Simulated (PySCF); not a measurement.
# wB97X/cc-pVTZ run of CHP (methylidynephosphane)

Aim: the vertical singlet–triplet gap of CHP (methylidynephosphane) at wB97X/cc-pVTZ, from 2 runs. Input form: a Python script.

The results are computed with PySCF 2.14.0.

3 further runs of the same task are left out: 3 set aside as unsound or not needed.

## 1. The molecule

CHP: 3 atoms, total charge 0, spin state singlet. SMILES: `C#P`. The coordinates come from a GFN2-xTB relaxation.

Bond lengths: C1–P2 1.547 Å, C1–H3 1.056 Å. Angles: P2–C1–H3 179.7°.

## 2. The energy at wB97X/cc-pVTZ

job.py

```python
# methylidynephosphane
from pyscf import gto, dft

molecule = gto.M(
    atom=[
    ('C', (-0.137100, 0.059840, -0.066440)),
    ('P', (1.149220, -0.512680, 0.574210)),
    ('H', (-1.012120, 0.452840, -0.507770)),
],
    max_memory=1860,
    charge=0,
    verbose=3,
    basis='cc-pvtz',
    spin=0,
)

mf = dft.RKS(molecule)
mf.xc = 'wb97x'
mf.conv_tol = 1e-10
mf.grids.level = 5
mf.kernel()
if not mf.converged:
    mf = mf.newton().run(mf.mo_coeff, mf.mo_occ)

etot = mf.e_tot
print('Final energy', etot)
```

Started as:

```console
OMP_NUM_THREADS=1 python job.py
```

Output:

```text
converged SCF energy = -379.995842361588
Final energy -379.9958423615884
```

Run time: 9.6 s. Hardware: 1 thread of Arm Neoverse V1, shared host; peak memory 0.36 GiB.

## 3. The triplet at the same level

calc.py

```python
from pyscf import gto, dft

mol = gto.M(
    atom='''
C       -0.137100       0.059840      -0.066440
P        1.149220      -0.512680       0.574210
H       -1.012120       0.452840      -0.507770
''',
    verbose=3,
    spin=2,
    max_memory=1860,
    basis='cc-pvtz',
)

mf = dft.UKS(mol)
mf.xc = 'wb97x'
mf.conv_tol = 1e-10
mf.grids.level = 5
mf.kernel()
if not mf.converged:
    mf = mf.newton().run(mf.mo_coeff, mf.mo_occ)

e_tot = mf.e_tot
print('E = %.10f Eh' % e_tot)
```

Started as:

```console
OMP_NUM_THREADS=1 python calc.py
```

Output:

```text
WARN: HOMO -0.0581691988786378 >= LUMO -0.32529721426412

converged SCF energy = -379.866889340843  <S^2> = 2.0117946  2S+1 = 3.0078528
E = -379.8668893408 Eh
```

Run time: 19 s. Hardware: 1 thread of Arm Neoverse V1, shared host; peak memory 0.38 GiB.

## 4. What came out

At wB97X/cc-pVTZ:

| quantity | value |
| --- | --- |
| singlet: total energy | -379.99584 Eh |
| singlet: dipole moment | 0.40 D |
| singlet: HOMO energy | -10.40 eV |
| singlet: LUMO energy | 0.78 eV |
| singlet: HOMO–LUMO gap | 11.19 eV |
| triplet: total energy | -379.86689 Eh |
| triplet: dipole moment | 1.14 D |
| triplet: HOMO energy (highest over α and β) | -6.73 eV |
| triplet: LUMO energy (lowest over α and β) | -2.79 eV |
| triplet: ⟨S²⟩ | 2.012 |
| vertical energy of the triplet above the singlet | 3.509 eV |

What this shows: At this shape the triplet lies 3.51 eV (81 kcal/mol) above the singlet.
